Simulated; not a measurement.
**Y-Bi(OH)2: computed trends**

12 gas-phase species were relaxed and their properties computed with B3LYP-D3(BJ)/def2-TZVP // PBE0-D3(BJ)/def2-SVP. The level after // gave the geometry. B3LYP has the VWN-RPA correlation part, as in Gaussian.

Orbital energies are measured against the vacuum level. The ionisation energy is E(N − 1) − E(N) at the parent's geometry. In the def2 sets, heavy atoms carry core potentials.

A: `[OH][Bi][OH]` (H–O–Bi–O torsion -74°, O–Bi–O–H torsion -22°) (5 atoms, charge 0, multiplicity 2)
B: `[CH3][Bi]([OH])[OH]` (O–Bi–O–H torsion 65°, O–Bi–O–H torsion -65°) (9 atoms, charge 0, multiplicity 1)
C: `C[CH](C)[Bi]([OH])[OH]` (15 atoms, charge 0, multiplicity 1)
D: `CCC[CH2][Bi]([OH])[OH]` (18 atoms, charge 0, multiplicity 1)
E: `C[C](C)(C)[Bi]([OH])[OH]` (18 atoms, charge 0, multiplicity 1)
F: `C=[CH][Bi]([OH])[OH]` (10 atoms, charge 0, multiplicity 1)
G: `C=C[CH2][Bi]([OH])[OH]` (13 atoms, charge 0, multiplicity 1)
H: `[OH][Bi]([OH])[c]1ccccc1` (16 atoms, charge 0, multiplicity 1)
I: `[OH][Bi]([OH])[C](F)(F)F` (H–O–Bi–O torsion 59°, O–Bi–O–H torsion -57°) (9 atoms, charge 0, multiplicity 1)
J: `[OH][Bi]([OH])[CH2]C(F)(F)F` (12 atoms, charge 0, multiplicity 1)
K: `[OH][Bi]([OH])[CH]1CCCC1` (19 atoms, charge 0, multiplicity 1)
L: `C=CC[CH2][Bi]([OH])[OH]` (16 atoms, charge 0, multiplicity 1)

| species | HOMO (eV) | LUMO (eV) | HOMO–LUMO gap (eV) | vertical ionisation energy (Delta-SCF) (eV) |
|---|---|---|---|---|
| A | – | – | – | – |
| B | -7.47 | -1.00 | 6.46 | 9.69 |
| C | -6.76 | -1.12 | 5.64 | 8.76 |
| D | -7.01 | -1.02 | 5.99 | 8.97 |
| E | -6.43 | -1.13 | 5.30 | 8.35 |
| F | -7.29 | -1.48 | 5.80 | 9.40 |
| G | -6.53 | -1.23 | 5.31 | 8.49 |
| H | -7.40 | -1.39 | 6.01 | 9.24 |
| I | -8.07 | -1.82 | 6.25 | 10.29 |
| J | -7.62 | -1.50 | 6.13 | 9.75 |
| K | -6.91 | -1.09 | 5.82 | 8.82 |
| L | -6.96 | -1.13 | 5.83 | 8.79 |

The HOMO runs from -8.07 eV (I) to -6.43 eV (E), a spread of 1.64 eV. The LUMO runs from -1.82 eV (I) to -1.00 eV (B), a spread of 0.82 eV. The HOMO–LUMO gap runs from 5.30 eV (E) to 6.46 eV (B), a spread of 1.16 eV. The vertical ionisation energy (Delta-SCF) runs from 8.35 eV (E) to 10.29 eV (I), a spread of 1.94 eV. The vertical ionisation energy (Delta-SCF) plus ε(HOMO) averages 2.01 eV, a measure of how far orbital energies of this functional are from removal energies.

PBE-D3(BJ)/def2-TZVP // PBE0-D3(BJ)/def2-SVP minus the first level at the same geometries, species by species (eV):

```json
[
 {"species": "A", "HOMO–LUMO gap": "–", "vertical ionisation energy (Delta-SCF)": "–"},
 {"species": "B", "HOMO–LUMO gap": "-1.55", "vertical ionisation energy (Delta-SCF)": "-0.36"},
 {"species": "C", "HOMO–LUMO gap": "-1.43", "vertical ionisation energy (Delta-SCF)": "-0.28"},
 {"species": "D", "HOMO–LUMO gap": "-1.46", "vertical ionisation energy (Delta-SCF)": "-0.32"},
 {"species": "E", "HOMO–LUMO gap": "-1.37", "vertical ionisation energy (Delta-SCF)": "-0.24"},
 {"species": "F", "HOMO–LUMO gap": "-1.65", "vertical ionisation energy (Delta-SCF)": "-0.33"},
 {"species": "G", "HOMO–LUMO gap": "-1.36", "vertical ionisation energy (Delta-SCF)": "-0.21"},
 {"species": "H", "HOMO–LUMO gap": "-1.53", "vertical ionisation energy (Delta-SCF)": "-0.34"},
 {"species": "I", "HOMO–LUMO gap": "-1.68", "vertical ionisation energy (Delta-SCF)": "-0.56"},
 {"species": "J", "HOMO–LUMO gap": "-1.66", "vertical ionisation energy (Delta-SCF)": "-0.41"},
 {"species": "K", "HOMO–LUMO gap": "-1.45", "vertical ionisation energy (Delta-SCF)": "-0.30"},
 {"species": "L", "HOMO–LUMO gap": "-1.42", "vertical ionisation energy (Delta-SCF)": "-0.32"}
]
```

The mean shift of the HOMO–LUMO gap is -1.51 eV. The mean shift of the vertical ionisation energy (Delta-SCF) is -0.33 eV. Orbital gaps move far more with the share of exact exchange than differences of total energies do.

Derived quantity: electronic energy of homolysis of the metal–ligand bond (relaxed doublet parts, no counterpoise, zero-point or spin–orbit term), in kcal/mol. Level 1: B3LYP-D3(BJ)/def2-TZVP // PBE0-D3(BJ)/def2-SVP. Level 2: CAM-B3LYP-D3(BJ)/def2-TZVP // PBE0-D3(BJ)/def2-SVP. Level 3: PBE-D3(BJ)/def2-TZVP // PBE0-D3(BJ)/def2-SVP.

```json
[
 {"case": "allyl", "level 1": "39.8", "level 2": "38.7", "level 3": "42.5"},
 {"case": "cyclopentyl", "level 1": "47.0", "level 2": "45.7", "level 3": "48.8"},
 {"case": "tert-butyl", "level 1": "47.6", "level 2": "46.0", "level 3": "49.1"},
 {"case": "isopropyl", "level 1": "48.4", "level 2": "46.9", "level 3": "50.4"},
 {"case": "n-butyl", "level 1": "52.0", "level 2": "50.9", "level 3": "54.6"},
 {"case": "but-3-enyl", "level 1": "52.2", "level 2": "51.1", "level 3": "54.8"},
 {"case": "trifluoromethyl", "level 1": "52.7", "level 2": "52.0", "level 3": "54.8"},
 {"case": "methyl", "level 1": "55.5", "level 2": "54.8", "level 3": "58.8"},
 {"case": "2,2,2-trifluoroethyl", "level 1": "57.1", "level 2": "56.3", "level 3": "59.6"},
 {"case": "vinyl", "level 1": "63.0", "level 2": "62.1", "level 3": "65.1"},
 {"case": "phenyl", "level 1": "64.1", "level 2": "63.0", "level 3": "65.3"}
]
```

At level 1 the values run from 39.8 to 64.1 kcal/mol. Level 2 differs from level 1 by 1.1 kcal/mol on average, and both put the cases in the same order.

Limits: lone species in the gas phase, one start for each with no search for lower structures at the DFT level, no frequency check at the DFT level, no zero-point, thermal or spin–orbit terms unless named.

Codes: unnamed code.
